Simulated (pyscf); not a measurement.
O=Ru(=O)=O [singlet] + CH₄ -> H₃C–Ru(=O)(=O)–OH [singlet], an addition across a multiple bond or ene-type step (singlet surface; C–H broken, C–Ru, H–O formed). Structures and frequencies: ωB97X-D3(BJ)/def2-SVP in PySCF. Energies in eV from the separated reactants.

Small-basis levels: PySCF, no dispersion term, spherical d functions. 

**Question.** In single points B3LYP/6-31G*+LANL2DZ puts the saddle at 1.70 eV and the reaction energy at -1.13 eV. Should these be trusted to within a few kcal/mol? Compare with ωB97M-D3(BJ)/def2-TZVP.

**Answer.** ωB97M-D3(BJ)/def2-TZVP gives ΔE‡ = 2.14 eV and ΔE = -1.30 eV. B3LYP/6-31G*+LANL2DZ lies 0.44 eV under it in the barrier and 0.17 eV over it in the reaction energy, so on this step it does not hold to within 0.13 eV. ωB97M-D3(BJ)/def2-TZVP has limits of its own. The other spin state of H₃C–Ru(=O)(=O)–OH [singlet] is not in these data. One saddle was located; it need not be the lowest between these sides. One closed-shell reference is unstable to symmetry breaking; treat the single-reference values with care. In the def2 sets elements past Kr carry core potentials, without spin-orbit coupling.
